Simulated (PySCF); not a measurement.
Calculation: PySCF with PBE-D3(BJ)/def2-TZVP // B3LYP-D3(BJ)/def2-SVP. All species are isolated molecules in the gas phase. 

Reference species (SMILES): `CSC` (neutral, multiplicity 1).

```json
{
  "dipole_moment": "1.53 D",
  "HOMO–LUMO gap": "4.98 eV"
}
```

Changed species: `c1ccccn1` (free base pyridine; the reference has free base S(CH3)2).

Problem. Give the shifts of the dipole moment and HOMO–LUMO gap.

Solution. the dipole moment rises by 0.63 D, to 2.16 D; the HOMO–LUMO gap drops by 0.94 eV, to 4.04 eV.
